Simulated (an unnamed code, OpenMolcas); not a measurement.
# From OpenMolcas to the unnamed code

This OpenMolcas 26.06 job computes triplet C2HF3:

input.xyz:
```
6

F     -0.886000    -0.775600     1.311900
C     -0.353300     0.181600     0.553600
C      0.342700    -0.121300    -0.526600
F      0.577800    -1.334100    -0.955300
F      0.885500     0.787000    -1.303100
H     -0.524600     1.198400     0.873400
```

test.input:
```
* C2HF3 Kohn-Sham DFT
&gateway
baslib=$CurrDir
coord=input.xyz
basis=def2-SVPD
group=NoSym
&seward
gridinput
Grid=UltraFine
End of Grid
&scf
uhf
spin=3
ksdft=BLYP
thresholds=1e-10 1e-07 1e-07 1e-05
prorbitals=1
```

```bash
$ export MOLCAS_MEM=1860
$ pymolcas test.input > test.log
```

(Basis files named in the input come from the Basis Set Exchange and aren't shown.)

The shape is that of a PBE0-D4/def2-TZVP optimisation. That shape belongs to the parent species and isn't relaxed for this state.

It gives a total energy of -375.812843 Eh.

Question: Write the same calculation for the unnamed code as an input file of the program's own.

Answer: This input was run:

job.yaml:
```yaml
crystal:
  periodic: [false, false, false]
  atoms:
    - {symbol: F, position_ang: [-0.886000, -0.775600, 1.311900]}
    - {symbol: C, position_ang: [-0.353300, 0.181600, 0.553600]}
    - {symbol: C, position_ang: [0.342700, -0.121300, -0.526600]}
    - {symbol: F, position_ang: [0.577800, -1.334100, -0.955300]}
    - {symbol: F, position_ang: [0.885500, 0.787000, -1.303100]}
    - {symbol: H, position_ang: [-0.524600, 1.198400, 0.873400]}
basis:
  gaussian: {orbitals: def2-SVPD}
magnetization: {spin_polarized: true, initial_magnetization: 2}
hamiltonian: {xc: {name: BLYP}}
accuracy: high
output: {orbitals: {seedname: orbitals}}
```

```bash
$ dft run job.yaml --threads 1 --pin off --max-ram 3480MiB --events-out events.jsonl --progress --plain --runs-dir runs
```

Its energy is -375.812843 Eh, 0.000 mEh from the first.

Wall times with 6 atoms in the input: unnamed code, 16 s, on one thread of Arm Neoverse V1. The hosts were shared, and the unnamed code was a development build.
